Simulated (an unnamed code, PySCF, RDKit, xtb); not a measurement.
**Which structure has the formula [C2H5]+?**

Only the formula [C2H5]+ is given (charge +1). Aim: find the structure of lowest free energy at 600 K, then its properties.

Plan: many cheap relaxations first (GFN2-xTB), then density-functional screening, relaxation at r2SCAN-D4/def2-TZVP, vibrations and a final energy. The numbers are computed, not measured.

3 further runs of the same task are left out: 3 set aside as unsound or not needed.

**1. Possible bonding patterns**

A program enumerates the bonding patterns with one Lewis structure each (two rings at most, one unusual centre or charged pair), with their diastereomers. O–O, O–halogen and N–halogen bonds and N–N–N chains are not drawn. That gives 1 candidate.

| label | SMILES | spin |
| --- | --- | --- |
| c056 | [CH2+]C | singlet |

Candidates are built by distance geometry, with a force field where one applies, in up to four conformers (letters a to d).

**2. Search with GFN2-xTB**

All 1 starts are relaxed the same way. One of them, c056a (enumerated, embedded by distance geometry and MMFF94), in full:

Contents of start.xyz:

```xyz
7
c056a
C     -0.217421     0.825555     2.271489
C      0.779412     1.394610     3.244026
H     -0.085079    -0.291543     2.067404
H     -0.837778     1.462417     1.710319
H      1.043105     0.692781     3.990568
H      0.290490     2.336089     3.696323
H      1.706893     1.723278     2.758413
```

The run is started by

```sh
$ xtb start.xyz --gfn 2 --opt --chrg 1
```

The log of the run, cut to the lines that bear on the results:

```text
* xtb version 6.7.1
[...]
          :  # basis functions                  13          :
[...]
          :  # electrons                        12          :
[...]
          :  Hamiltonian                  GFN2-xTB          :
[...]
          :  net charge                          1          :
          :  unpaired electrons                  0          :
[...]
   *** convergence criteria satisfied after 10 iterations ***
[...]
   *** GEOMETRY OPTIMIZATION CONVERGED AFTER 27 ITERATIONS ***
[...]
   *** convergence criteria satisfied after 3 iterations ***
[...]
         ::                     SUMMARY                     ::
         :::::::::::::::::::::::::::::::::::::::::::::::::::::
         :: total energy              -6.276958625930 Eh    ::
         :: gradient norm              0.000138394300 Eh/a0 ::
         :: HOMO-LUMO gap              2.688516826584 eV    ::
         ::.................................................::
         :: SCC energy                -6.391020925076 Eh    ::
         :: -> isotropic ES            0.122808396772 Eh    ::
         :: -> anisotropic ES         -0.021038517868 Eh    ::
         :: -> anisotropic XC          0.011875134742 Eh    ::
         :: -> dispersion             -0.001091046059 Eh    ::
         :: repulsion energy           0.114062299146 Eh    ::
         :: add. restraining           0.000000000000 Eh    ::
         :: total charge               1.000000000000 e     ::
         :::::::::::::::::::::::::::::::::::::::::::::::::::::
[...]
         6        2.0000           -0.7006387             -19.0653 (HOMO)
         7                         -0.6018375             -16.3768 (LUMO)
[...]
     #   Z          covCN         q      C6AA      α(0)
     1   6 C        2.830     0.056    26.725     8.471
     2   6 C        3.747    -0.126    22.991     6.839
     3   1 H        0.925     0.189     1.154     1.680
     4   1 H        0.925     0.180     1.204     1.716
     5   1 H        0.925     0.169     1.270     1.762
     6   1 H        0.921     0.265     0.824     1.419
     7   1 H        0.921     0.266     0.818     1.414
[...]
     #   Z sym  total        # sym  WBO       # sym  WBO       # sym  WBO
 ---------------------------------------------------------------------------
     1   6 C    3.689 --     2 C    1.537     4 H    0.948     3 H    0.947
                             7 H    0.130     6 H    0.127
     2   6 C    3.970 --     1 C    1.537     5 H    0.952     6 H    0.741
                             7 H    0.737
     3   1 H    0.964 --     1 C    0.947
     4   1 H    0.967 --     1 C    0.948
     5   1 H    0.971 --     2 C    0.952
     6   1 H    0.930 --     2 C    0.741     1 C    0.127
     7   1 H    0.929 --     2 C    0.737     1 C    0.130
 ---------------------------------------------------------------------------
[...]
molecular dipole:
                 x           y           z       tot (Debye)
 q only:        0.765       2.471       5.312
   full:        0.743       2.528       5.271      14.978
molecular quadrupole (traceless):
[...]
          | TOTAL ENERGY               -6.276958625930 Eh   |
          | GRADIENT NORM               0.000138394300 Eh/α |
          | HOMO-LUMO GAP               2.688516826584 eV   |
           -------------------------------------------------
[...]
```

**3. What the search left**

1 of the 1 relaxations converged. 1 distinct structure remains:

| label | start | SMILES after | spin | energy (kcal/mol) |
| --- | --- | --- | --- | --- |
| c056a | drawn | [CH2+]C | singlet | 0.0 |

**4. Single points on the low minima**

A choice of the minima (the low ones first, few conformers of a pattern, up to a cap) and the lowest that fell apart get a single point at r2SCAN-D4/def2-SVP on the tight-binding geometry, and one at HF/STO-3G for comparison. The lowest singlets are also tried as triplets at the same geometry (label ending in t). The first, c056a:

Contents of input.yaml:

```yaml
crystal:
  periodic: [false, false, false]
  atoms:
    - symbol: C
      position_ang: [-0.116795, 0.812659, 2.288828]
    - symbol: C
      position_ang: [0.753219, 1.325914, 3.237845]
    - symbol: H
      position_ang: [-0.354418, -0.246773, 2.225527]
    - symbol: H
      position_ang: [-0.604892, 1.454010, 1.559007]
    - symbol: H
      position_ang: [1.198398, 0.618349, 3.935350]
    - symbol: H
      position_ang: [0.292462, 2.202712, 3.748502]
    - symbol: H
      position_ang: [1.511648, 1.976317, 2.743482]
basis:
  gaussian: {orbitals: def2-SVP}
total_charge: 1
scf: {lower_state_search: off}
hamiltonian: {xc: {name: r2SCAN}, dispersion: d4}
```

The run is started by

```sh
$ dft run input.yaml --threads 1 --pin off --max-ram 2610MiB --events-out events.jsonl --progress --plain --runs-dir runs
```

The log of the run:

```text
Warning: RAYON_NUM_THREADS=1 ignored (pool sized by the plan → 1); use --threads N
Functional definition: r2SCAN
  name "r2SCAN"
  parameter k0 = 0.174
  parameter k1 = 0.065
  parameter a1 = 4.9479
  exchange = r2scan_x(k0 = k0, k1 = k1, a1 = a1)
  correlation = r2scan_c
these checks for a lower state are left out or cut short: stability, starts, cluster_reference, orbital_swaps, neighbouring_geometries, increment
606 factors; their error is unknown
mean field evaluation 1: about -2133.9419 eV, gradient 5.8e1 eV
mean field evaluation 2: about -2132.4963 eV, gradient 6.1e1 eV
mean field evaluation 4: about -2142.4548 eV, gradient 9.4e-1 eV
mean field evaluation 8: about -2142.4331 eV, gradient 2.1e-2 eV
mean field -2142.43305891 eV, -78.7329627217 hartree, gradient 3.0e-6 eV, S^2 0.000000; 0 other end points of the search recorded, 0 dependent functions left out
reference -2142.43306539 eV, -78.7329629600 hartree; 8, 8 occupied and 45, 45 virtual orbitals, 606 factors
Total energy: -2142.44322757 eV, -78.7333364130 hartree
Checks for a lower state left out: stability, starts, cluster_reference, orbital_swaps, neighbouring_geometries, increment
```

It took 2.6 s on 1 thread of AMD EPYC (Zen 3), shared host.

Relative energies in kcal/mol, each column from its lowest structure that stays in one piece:

| label | SMILES | spin | GFN2-xTB | HF/STO-3G | r2SCAN-D4/def2-SVP |
| --- | --- | --- | --- | --- | --- |
| c056a | [CH2+]C | singlet | 0.0 | 0.0 | 0.0 |
| c056at | [CH2+]C | triplet | – | – | 97.6 |

**5. Relaxing the best candidates**

2 candidates are relaxed at r2SCAN-D4/def2-TZVP (chosen among the lowest in one piece, with other spins of them). The first, c056a:

Contents of input.yaml:

```yaml
crystal:
  periodic: [false, false, false]
  atoms:
    - {symbol: C, position_ang: [-0.116795, 0.812659, 2.288828]}
    - {symbol: C, position_ang: [0.753219, 1.325914, 3.237845]}
    - {symbol: H, position_ang: [-0.354418, -0.246773, 2.225527]}
    - {symbol: H, position_ang: [-0.604892, 1.454010, 1.559007]}
    - {symbol: H, position_ang: [1.198398, 0.618349, 3.935350]}
    - {symbol: H, position_ang: [0.292462, 2.202712, 3.748502]}
    - {symbol: H, position_ang: [1.511648, 1.976317, 2.743482]}
basis:
  gaussian: {orbitals: def2-TZVP}
total_charge: 1
hamiltonian: {xc: {name: r2SCAN}, dispersion: d4}
scf: {lower_state_search: "off"}
relax: {f_tol: 0.003}
```

The run is started by

```sh
$ dft run input.yaml --threads 1 --pin off --max-ram 2610MiB --events-out events.jsonl --progress --plain --runs-dir runs
```

The log of the run, cut to the lines that bear on the results:

```text
Warning: RAYON_NUM_THREADS=1 ignored (pool sized by the plan → 1); use --threads N
[...]
[... 2 set-up lines as earlier in the session ...]
[...]
580 factors; their error is unknown
[...]
mean field -2144.87873511 eV, -78.8228396643 hartree, gradient 2.8e-6 eV, S^2 0.000000; 0 other end points of the search recorded, 0 dependent functions left out
[...]
reference -2144.87874388 eV, -78.8228399867 hartree; 8, 8 occupied and 84, 84 virtual orbitals, 580 factors
relax step   1: F+E_penalty+E_count = -2144.88889729 eV  Δ(F+E_penalty+E_count) = +0.000e0 eV  max|allowed force component| = 6.860e-1 eV/Å  Δτ_max = 0.0000 Å  (16 SCF iters, accepted)
[...]
relax step   6: F+E_penalty+E_count = -2144.90516071 eV  Δ(F+E_penalty+E_count) = -9.954e-4 eV  max|allowed force component| = 3.214e-2 eV/Å  Δτ_max = 0.0128 Å  (20 SCF iters, accepted)
[...]
relax step  20: F+E_penalty+E_count = -2145.10470477 eV  Δ(F+E_penalty+E_count) = -1.460e-6 eV  max|allowed force component| = 7.580e-4 eV/Å  Δτ_max = 0.0001 Å  (21 SCF iters, accepted)
Total energy: -2145.10471335 eV, -78.8311442116 hartree
Atom 0 at    -0.035234     0.886545     2.322080 Å, force     0.000442     0.000438     0.000579 eV/Å
Atom 1 at     0.545554     1.354068     3.480243 Å, force    -0.000155    -0.000078    -0.000676 eV/Å
Atom 2 at     0.106182    -0.145165     2.008020 Å, force    -0.000101     0.000758     0.000172 eV/Å
Atom 3 at    -0.652065     1.539192     1.708377 Å, force     0.000334    -0.000639     0.000379 eV/Å
Atom 4 at     1.154715     0.698883     4.098887 Å, force    -0.000509     0.000504    -0.000576 eV/Å
Atom 5 at     0.396425     2.383197     3.799170 Å, force     0.000111    -0.000740    -0.000064 eV/Å
Atom 6 at     1.164044     1.426468     2.321764 Å, force    -0.000123    -0.000243     0.000186 eV/Å
Dipole moment:     0.127003     0.042786    -0.080948 e Å
Checks for a lower state left out: stability, starts, cluster_reference, orbital_swaps, neighbouring_geometries, increment
```

It took 76 s on 1 thread of AMD EPYC (Zen 3), shared host.

Energy change by step (eV): 0.0000, -0.0121, -0.0124, -0.0153, -0.0089, -0.0163, -0.0172, -0.0239, -0.0232, -0.0367, -0.0693, -0.0769, -0.1019, -0.1572, -0.1987, -0.2145, -0.2144, -0.2157, -0.2158, -0.2158.

After the run. Bond lengths: C1–C2 1.377 Å, C1–H3 1.088 Å, C1–H4 1.088 Å, C2–H5 1.088 Å, C2–H6 1.088 Å. Angles: C1–C2–H5 120.7°, C1–C2–H6 120.7°, C2–C1–H3 120.7°, C2–C1–H4 120.7°, H5–C2–H6 118.7°, H3–C1–H4 118.7°. A long bond or contact: C1–H7 1.315 Å. H7 bridges C1 and C2 (1.315 and 1.315 Å).

**6. The relaxed candidates**

| label | spin | r2SCAN-D4/def2-SVP (kcal/mol) | r2SCAN-D4/def2-TZVP, relaxed (kcal/mol) | time | note |
| --- | --- | --- | --- | --- | --- |
| c056a | singlet | 0.0 | 0.0 | 76 s | H-bridged |
| c056at | triplet | 97.6 | 78.7 | 3.6 min |  |

c056a: Bond lengths: C1–C2 1.377 Å, C1–H3 1.088 Å, C1–H4 1.088 Å, C2–H5 1.088 Å, C2–H6 1.088 Å. Angles: C1–C2–H5 120.7°, C1–C2–H6 120.7°, C2–C1–H3 120.7°, C2–C1–H4 120.7°, H5–C2–H6 118.7°, H3–C1–H4 118.7°. A long bond or contact: C1–H7 1.315 Å. H7 bridges C1 and C2 (1.315 and 1.315 Å).

c056at: Bond lengths: C1–C2 1.407 Å, C1–H3 1.105 Å, C1–H4 1.105 Å, C2–H5 1.170 Å, C2–H6 1.170 Å, C2–H7 1.093 Å. Angles: C1–C2–H5 115.2°, C1–C2–H6 115.3°, C1–C2–H7 122.6°, C2–C1–H3 123.6°, C2–C1–H4 123.6°, H5–C2–H6 69.9°, H5–C2–H7 111.2°, H6–C2–H7 111.1°, H3–C1–H4 111.4°.

**7. Are they minima? Harmonic frequencies**

The lowest few in one piece go on as finalists. Harmonic vibrations at r2SCAN-D4/def2-TZVP test each finalist and give the zero-point energy and the thermal terms. The first, c056a:

Contents of input.yaml:

```yaml
crystal:
  periodic: [false, false, false]
  atoms:
    - {symbol: C, position_ang: [-0.035234, 0.886545, 2.322080]}
    - {symbol: C, position_ang: [0.545554, 1.354068, 3.480243]}
    - {symbol: H, position_ang: [0.106182, -0.145165, 2.008020]}
    - {symbol: H, position_ang: [-0.652065, 1.539192, 1.708377]}
    - {symbol: H, position_ang: [1.154715, 0.698883, 4.098887]}
    - {symbol: H, position_ang: [0.396425, 2.383197, 3.799170]}
    - {symbol: H, position_ang: [1.164044, 1.426468, 2.321764]}
basis:
  gaussian:
    orbitals: def2-TZVP
total_charge: 1
hamiltonian:
  xc: {name: r2SCAN}
  dispersion: d4
scf:
  lower_state_search: "off"
phonons: {}
```

The run is started by

```sh
$ dft run input.yaml --threads 1 --pin off --max-ram 2610MiB --events-out events.jsonl --progress --plain --runs-dir runs
```

The log of the run, cut to the lines that bear on the results:

```text
Warning: RAYON_NUM_THREADS=1 ignored (pool sized by the plan → 1); use --threads N
[... 2 set-up lines as earlier in the session ...]
[...]
580 factors; their error is unknown
[...]
mean field -2145.09503348 eV, -78.8307884828 hartree, gradient 2.6e-6 eV, S^2 0.000000; 0 other end points of the search recorded, 0 dependent functions left out
[...]
reference -2145.09504210 eV, -78.8307887996 hartree; 8, 8 occupied and 84, 84 virtual orbitals, 580 factors
[...]
580 factors; their error is unknown
mean field -2145.09492950 eV, -78.8307846614 hartree, gradient 2.6e-6 eV, S^2 0.000000; 0 other end points of the search recorded, 0 dependent functions left out
[...]
reference -2145.09493811 eV, -78.8307849781 hartree; 8, 8 occupied and 84, 84 virtual orbitals, 580 factors
[...]
580 factors; their error is unknown
[...]
Total energy: -2145.10470341 eV, -78.8311438461 hartree
Atom 0 at    -0.035234     0.886545     2.322080 Å, force     0.000402     0.000450     0.000566 eV/Å
Atom 1 at     0.545554     1.354068     3.480243 Å, force    -0.000142    -0.000051    -0.000663 eV/Å
Atom 2 at     0.106182    -0.145165     2.008020 Å, force    -0.000101     0.000745     0.000136 eV/Å
Atom 3 at    -0.652065     1.539192     1.708377 Å, force     0.000309    -0.000640     0.000337 eV/Å
Atom 4 at     1.154715     0.698883     4.098887 Å, force    -0.000466     0.000507    -0.000521 eV/Å
Atom 5 at     0.396425     2.383197     3.799170 Å, force     0.000116    -0.000749    -0.000053 eV/Å
Atom 6 at     1.164044     1.426468     2.321764 Å, force    -0.000118    -0.000263     0.000198 eV/Å
Dipole moment:     0.127003     0.042786    -0.080949 e Å
Vibrations: 625.64 834.96 1056.66 1097.22 1140.20 1251.24 1264.36 1362.24 1470.35 1563.81 2164.95 3117.99 3120.91 3219.77 3240.71 cm⁻¹, zero-point energy 1.644714 eV
Checks for a lower state left out: stability, starts, cluster_reference, orbital_swaps, neighbouring_geometries, increment
```

Wall time 2.8 min (1 thread of AMD EPYC (Zen 3), shared host).

**8. Zero-point energy and free-energy terms**

At 600 K and 1 atm, ideal gas, rigid rotor and harmonic oscillator:

| label | SMILES | spin | point group | lowest mode (cm⁻¹) | zero-point (kcal/mol) | G − E (kcal/mol) |
| --- | --- | --- | --- | --- | --- | --- |
| c056a | [H]1[CH2][CH2]1 ‡ | singlet | C2v | 626 | 37.9 | 6.1 |
| c056at | [CH2+]C | triplet | Cs | 275 | 31.4 | -4.7 |

‡ marks the bonded skeleton alone, with all bonds drawn single: no Lewis structure was assigned that passes a check against the bond lengths.

**9. Energies at the top level**

Each finalist gets a single point at CCSD(T)/def2-TZVPP.

c056a, CCSD(T)/def2-TZVPP:

Contents of input.yaml:

```yaml
crystal:
  periodic: [false, false, false]
  atoms:
    - symbol: C
      position_ang: [-0.035234, 0.886545, 2.322080]
    - symbol: C
      position_ang: [0.545554, 1.354068, 3.480243]
    - symbol: H
      position_ang: [0.106182, -0.145165, 2.008020]
    - symbol: H
      position_ang: [-0.652065, 1.539192, 1.708377]
    - symbol: H
      position_ang: [1.154715, 0.698883, 4.098887]
    - symbol: H
      position_ang: [0.396425, 2.383197, 3.799170]
    - symbol: H
      position_ang: [1.164044, 1.426468, 2.321764]
basis:
  gaussian:
    orbitals: def2-TZVPP
total_charge: 1
correlation:
  method: ccsd_t
  frozen_orbitals: {C: 1, H: 0}
```

The run is started by

```sh
$ dft run input.yaml --threads 1 --pin off --max-ram 2610MiB --events-out events.jsonl --progress --plain --runs-dir runs
```

The log of the run, cut to the lines that bear on the results:

```text
Warning: RAYON_NUM_THREADS=1 ignored (pool sized by the plan → 1); use --threads N
Functional definition: HF
  name "HF"
[...]
755 factors; integrals over basis functions are off by at most 9.3e-4 eV
[...]
mean field -2131.90183788 eV, -78.3459474871 hartree, gradient 3.2e-6 eV, S^2 0.000000; 0 other end points of the search recorded, 0 dependent functions left out
2 core orbitals not correlated: weight in the atoms' cores, before any rotation towards them, 1.000 or more for the frozen orbitals, at most 0.000 for the correlated occupied ones
reference -2131.90183788 eV, -78.3459474871 hartree; 6, 6 occupied and 124, 124 virtual orbitals, 755 factors
second order -8.73383758 eV of doubles, -0.00000000 eV of singles
cycle   1  -9.24320506 eV  change   -5.1e-1 eV  update   5.8e-2
[...]
cycle   8  -9.51278936 eV  change   -4.9e-6 eV  update   1.0e-5
perturbative correction -0.34626819 eV, -0.0127251215 hartree
Total energy: -2141.76089544 eV, -78.7082611696 hartree
```

Wall time 26 s (1 thread of AMD EPYC (Zen 3), shared host); peak memory 0.67 GiB.

**10. c056at at CCSD(T)/def2-TZVPP**

Contents of input.yaml:

```yaml
crystal:
  periodic: [false, false, false]
  atoms:
    - {symbol: C, position_ang: [-0.171905, 0.813610, 2.265088]}
    - {symbol: C, position_ang: [0.808214, 1.400857, 3.086929]}
    - {symbol: H, position_ang: [-0.168000, -0.252133, 1.974515]}
    - {symbol: H, position_ang: [-0.887498, 1.395087, 1.656618]}
    - {symbol: H, position_ang: [0.928354, 0.914281, 4.144505]}
    - {symbol: H, position_ang: [0.400402, 2.125202, 3.910620]}
    - {symbol: H, position_ang: [1.770055, 1.746284, 2.700266]}
basis:
  gaussian: {orbitals: def2-TZVPP}
total_charge: 1
magnetization: {spin_polarized: true, initial_magnetization: 2}
correlation: {method: ccsd_t, frozen_orbitals: {C: 1, H: 0}}
scf: {omitted_lower_state_checks: [cluster_reference]}
```

The run is started by

```sh
$ dft run input.yaml --threads 1 --pin off --max-ram 2610MiB --events-out events.jsonl --progress --plain --runs-dir runs
```

The log of the run, cut to the lines that bear on the results:

```text
Warning: RAYON_NUM_THREADS=1 ignored (pool sized by the plan → 1); use --threads N
[... 2 set-up lines as earlier in the session ...]
[...]
754 factors; integrals over basis functions are off by at most 8.8e-4 eV
[...]
mean field -2128.28484807 eV, -78.2130255633 hartree, gradient 1.7e-6 eV, S^2 2.015243; 0 other end points of the search recorded, 0 dependent functions left out
2 core orbitals not correlated: weight in the atoms' cores, before any rotation towards them, 1.000 or more for the frozen orbitals, at most 0.000 for the correlated occupied ones
reference -2128.28484807 eV, -78.2130255633 hartree; 7, 5 occupied and 123, 125 virtual orbitals, 754 factors
second order -8.09437214 eV of doubles, -0.00000000 eV of singles
cycle   1  -8.69895771 eV  change   -6.0e-1 eV  update   7.2e-2
[...]
cycle  11  -9.03042969 eV  change   -5.4e-6 eV  update   6.9e-6
perturbative correction -0.32563940 eV, -0.0119670271 hartree
Total energy: -2137.64091716 eV, -78.5568547605 hartree
Checks for a lower state left out: cluster_reference
```

Run time: 82 s. Hardware: 1 thread of AMD EPYC (Zen 3), shared host; peak memory 1.5 GiB.

**11. Putting it together**

Energies in kcal/mol from c056a; G adds the thermal terms to the CCSD(T)/def2-TZVPP energy.

| label | SMILES | spin | r2SCAN-D4/def2-TZVP | HF/def2-TZVPP | MP2/def2-TZVPP | CCSD(T)/def2-TZVPP | G | share at equilibrium | T1 |
| --- | --- | --- | --- | --- | --- | --- | --- | --- | --- |
| c056a | [H]1[CH2][CH2]1 ‡ | singlet | 0.0 | 0.0 | 0.0 | 0.0 | 0.0 | 100.0 % | 0.010 |
| c056at | [CH2+]C | triplet | 78.7 | 83.4 | 98.2 | 95.0 | 84.1 | < 0.1 % | 0.029 |

‡ marks the bonded skeleton alone, with all bonds drawn single: no Lewis structure was assigned that passes a check against the bond lengths.

Lowest found: c056a, `[H]1[CH2][CH2]1` ‡, a singlet of point group C2v. Bond lengths: C1–C2 1.377 Å, C1–H3 1.088 Å, C1–H4 1.088 Å, C2–H5 1.088 Å, C2–H6 1.088 Å. Angles: C1–C2–H5 120.7°, C1–C2–H6 120.7°, C2–C1–H3 120.7°, C2–C1–H4 120.7°, H5–C2–H6 118.7°, H3–C1–H4 118.7°. A long bond or contact: C1–H7 1.315 Å. H7 bridges C1 and C2 (1.315 and 1.315 Å).

```xyz
7

C    -0.0352    0.8865    2.3221
C     0.5456    1.3541    3.4802
H     0.1062   -0.1452    2.0080
H    -0.6521    1.5392    1.7084
H     1.1547    0.6989    4.0989
H     0.3964    2.3832    3.7992
H     1.1640    1.4265    2.3218
```

‡ marks the bonded skeleton alone, with all bonds drawn single: no Lewis structure was assigned that passes a check against the bond lengths.

(Continued in part 2 of 2.)
